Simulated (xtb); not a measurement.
**doublet [C3H4O2]+: levels of theory compared**

Wanted: a comparison of 3 runs (GFN2-xTB, GFN0-xTB, GFN1-xTB) of doublet [C3H4O2]+. 

Program for the calculation: xtb 6.7.1.

6 further runs of the same task are left out: 6 set aside as unsound or not needed.

**1. Starting point**

[C3H4O2]+ has 9 atoms, charge +1, and is taken as a doublet. As SMILES of the parent species, `OC#CCO`. Geometry: relaxed at PBE0-D4/def2-TZVP. This is one conformer, not always the lowest. That shape belongs to the parent species and isn't relaxed for this state.

Bond lengths: O1–C2 1.303 Å, C2–C3 1.201 Å, C3–C4 1.456 Å, C4–O5 1.414 Å, O1–H6 0.965 Å, C4–H7 1.093 Å, C4–H8 1.099 Å, O5–H9 0.961 Å. Angles: O1–C2–C3 176.7°, C2–C3–C4 178.3°, C3–C4–O5 114.0°, C2–O1–H6 110.2°, C3–C4–H7 110.0°, C3–C4–H8 108.7°, O5–C4–H7 105.9°, O5–C4–H8 111.0°, C4–O5–H9 107.6°, H7–C4–H8 106.9°.

**2. Energy and forces at GFN2-xTB (run 1)**

.CHRG reads:

```
1
```

.UHF reads:

```
1
```

geom.xyz reads:

```xyz
9

O      1.380700     2.217400    -0.850100
C      0.833700     1.125300    -0.397500
C      0.340300     0.089800    -0.043000
C     -0.291600    -1.159000     0.359700
O     -1.703500    -1.099200     0.411300
H      1.459700     2.867600    -0.142100
H      0.033500    -1.435800     1.365700
H      0.043400    -1.958300    -0.316000
H     -2.007700    -0.693900    -0.405200
```

Command:

```console
$ xtb geom.xyz --grad --gfn2 > xtb.out
```

The program printed:

```text
* xtb version 6.7.1
[...]
          :  # basis functions                  24          :
[...]
          :  # electrons                        27          :
[...]
          :  Hamiltonian                  GFN2-xTB          :
[...]
          :  net charge                          1          :
          :  unpaired electrons                  1          :
[...]
   *** convergence criteria satisfied after 16 iterations ***
[...]
         ::                     SUMMARY                     ::
         :::::::::::::::::::::::::::::::::::::::::::::::::::::
         :: total energy             -15.988673533465 Eh    ::
         :: gradient norm              0.135730783023 Eh/a0 ::
         :: HOMO-LUMO gap              6.482019682612 eV    ::
         ::.................................................::
         :: SCC energy               -16.210734881600 Eh    ::
         :: -> isotropic ES            0.125813372654 Eh    ::
         :: -> anisotropic ES         -0.006810920510 Eh    ::
         :: -> anisotropic XC          0.004811526676 Eh    ::
         :: -> dispersion             -0.003001259060 Eh    ::
         :: repulsion energy           0.222061348135 Eh    ::
         :: add. restraining           0.000000000000 Eh    ::
         :: total charge               1.000000000000 e     ::
         :::::::::::::::::::::::::::::::::::::::::::::::::::::
[...]
        14        1.1051           -0.6400244             -17.4160 (HOMO)
        15                         -0.4018146             -10.9339 (LUMO)
[...]
     #   Z          covCN         q      C6AA      α(0)
     1   8          1.660    -0.183    17.076     5.579
     2   6          1.836     0.208    26.238     8.275
     3   6          1.960    -0.008    31.277     9.031
     4   6          3.676     0.085    19.384     6.308
     5   8          1.655    -0.271    18.508     5.808
     6   1          0.805     0.393     0.497     1.107
     7   1          0.924     0.211     1.046     1.599
     8   1          0.923     0.205     1.072     1.619
     9   1          0.805     0.359     0.568     1.184
[...]
molecular dipole:
                 x           y           z       tot (Debye)
 q only:        0.427       0.383       0.026
   full:        0.465       0.576      -0.018       1.882
molecular quadrupole (traceless):
[...]
          | TOTAL ENERGY              -15.988673533465 Eh   |
          | GRADIENT NORM               0.135730783023 Eh/α |
          | HOMO-LUMO GAP               6.482019682612 eV   |
           -------------------------------------------------
[...]
```

Standard error:

```text
normal termination of xtb
```

Wall time 0.03 s (1 thread of Arm Neoverse N1, shared host).

**3. Energy and gradient at GFN0-xTB (run 2)**

coord reads:

```
$coord angs
     1.3807000     2.2174000    -0.8501000  O
     0.8337000     1.1253000    -0.3975000  C
     0.3403000     0.0898000    -0.0430000  C
    -0.2916000    -1.1590000     0.3597000  C
    -1.7035000    -1.0992000     0.4113000  O
     1.4597000     2.8676000    -0.1421000  H
     0.0335000    -1.4358000     1.3657000  H
     0.0434000    -1.9583000    -0.3160000  H
    -2.0077000    -0.6939000    -0.4052000  H
$end
```

Command:

```console
$ xtb coord -c 1 -u 1 --gfn 0 --json --grad > run.log
```

The program printed:

```text
* xtb version 6.7.1
[...]
          :  # basis functions                  28          :
[...]
          :  # electrons                        27          :
[...]
 Zeroth order Hamiltonian       ...        0 min,  0.000 sec ( 15.525%)
[...]
         ::                     SUMMARY                     ::
         :::::::::::::::::::::::::::::::::::::::::::::::::::::
         :: total energy             -13.242303537851 Eh    ::
         :: gradient norm              0.126560057204 Eh/a0 ::
         :: HOMO-LUMO gap              5.430063900088 eV    ::
         ::.................................................::
         :: H0 energy                -14.798994908619 Eh    ::
         :: repulsion energy           0.221159078134 Eh    ::
         :: electrostat energy         1.362219172708 Eh    ::
         :: -> Gsolv                   0.000000000000 Eh    ::
         ::    -> Gsasa                0.000000000000 Eh    ::
         ::    -> Gshift               0.000000000000 Eh    ::
         :: dispersion energy         -0.001467070556 Eh    ::
         :: short-range corr.         -0.025219809518 Eh    ::
         :: add. restraining           0.000000000000 Eh    ::
         :: total charge               1.000000000000 e     ::
         :::::::::::::::::::::::::::::::::::::::::::::::::::::
[...]
        14        1.0010           -0.4023386             -10.9482 (HOMO)
        15                         -0.2027874              -5.5181 (LUMO)
[...]
     #   Z          covCN         q      C6AA      α(0)
     1   8          1.660    -0.287    18.631     5.839
     2   6          1.836     0.328    24.263     7.949
     3   6          1.960    -0.062    33.320     9.311
     4   6          3.676     0.109    21.235     6.677
     5   8          1.655    -0.325    19.299     5.943
     6   1          0.805     0.399     0.487     1.096
     7   1          0.924     0.231     0.953     1.527
     8   1          0.923     0.204     1.078     1.623
     9   1          0.805     0.403     0.480     1.088
[...]
          | TOTAL ENERGY              -13.242303537851 Eh   |
          | GRADIENT NORM               0.126560057204 Eh/α |
          | HOMO-LUMO GAP               5.430063900088 eV   |
           -------------------------------------------------
[...]
```

Standard error:

```text
normal termination of xtb
```

It took 0.03 s on 1 thread of Arm Neoverse N1, shared host.

**4. Energy and gradient at GFN1-xTB (run 3)**

input.xyz reads:

```xyz
9
start
O      1.38070000     2.21740000    -0.85010000
C      0.83370000     1.12530000    -0.39750000
C      0.34030000     0.08980000    -0.04300000
C     -0.29160000    -1.15900000     0.35970000
O     -1.70350000    -1.09920000     0.41130000
H      1.45970000     2.86760000    -0.14210000
H      0.03350000    -1.43580000     1.36570000
H      0.04340000    -1.95830000    -0.31600000
H     -2.00770000    -0.69390000    -0.40520000
```

Command:

```console
$ xtb input.xyz --gfn 1 --grad -c 1 --uhf 1 | tee input.out
```

The program printed:

```text
* xtb version 6.7.1
[...]
          :  # basis functions                  28          :
[...]
          :  # electrons                        27          :
[...]
          :  Hamiltonian                  GFN1-xTB          :
[...]
          :  net charge                          1          :
          :  unpaired electrons                  1          :
[...]
   *** convergence criteria satisfied after 15 iterations ***
[...]
         ::                     SUMMARY                     ::
         :::::::::::::::::::::::::::::::::::::::::::::::::::::
         :: total energy             -17.255371055112 Eh    ::
         :: gradient norm              0.147225860266 Eh/a0 ::
         :: HOMO-LUMO gap              6.678746606818 eV    ::
         ::.................................................::
         :: SCC energy               -17.476716512650 Eh    ::
         :: -> electrostatic           0.179430717049 Eh    ::
         :: repulsion energy           0.223522012628 Eh    ::
         :: dispersion energy         -0.002176555090 Eh    ::
         :: halogen bond corr.         0.000000000000 Eh    ::
         :: add. restraining           0.000000000000 Eh    ::
         :: total charge               1.000000000000 e     ::
         :::::::::::::::::::::::::::::::::::::::::::::::::::::
[...]
        14        1.0592           -0.6886730             -18.7397 (HOMO)
        15                         -0.4432336             -12.0610 (LUMO)
[...]
     #   Z sym  total        # sym  WBO       # sym  WBO       # sym  WBO
 ---------------------------------------------------------------------------
     1   8      2.228 --     2      1.277     6      0.758     3      0.129
     2   6      3.795 --     3      2.342     1      1.277
     3   6      3.820 --     2      2.342     4      1.133     1      0.129
     4   6      3.902 --     3      1.133     5      1.028     7      0.850
                             8      0.833
     5   8      2.100 --     4      1.028     9      0.833
     6   1      0.797 --     1      0.758
     7   1      0.968 --     4      0.850
     8   1      0.958 --     4      0.833
     9   1      0.846 --     5      0.833
 ---------------------------------------------------------------------------
[...]
          | TOTAL ENERGY              -17.255371055112 Eh   |
          | GRADIENT NORM               0.147225860266 Eh/α |
          | HOMO-LUMO GAP               6.678746606818 eV   |
           -------------------------------------------------
[...]
```

Standard error:

```text
normal termination of xtb
```

Run time: 0.03 s. Hardware: 1 thread of Arm Neoverse N1, shared host.

**5. All runs side by side**

```csv
run,level,energy (Eh),HOMO energy (eV),LUMO energy (eV),dispersion energy (kJ/mol),wall time
1,GFN2-xTB,-15.988674,-17.42,-10.93,-7.88,0.03 s
2,GFN0-xTB,-13.242304,-10.95,-5.52,-3.85,0.03 s
3,GFN1-xTB,-17.255371,-18.74,-12.06,-5.71,0.03 s
```

**6. Results**

| quantity | value |
| --- | --- |
| run 3: total energy | -17.25537 Eh |
| run 3: HOMO energy (partly filled) | -18.74 eV |
| run 3: LUMO energy | -12.06 eV |
| run 3: dispersion energy | -5.71 kJ/mol |
| run 3: largest force on an atom | 5.203 eV/Å |

In words: Force-field and semi-empirical energies have zeros of their own, so their totals don't compare. All runs together took 0.09 s, the longest 0.03 s.
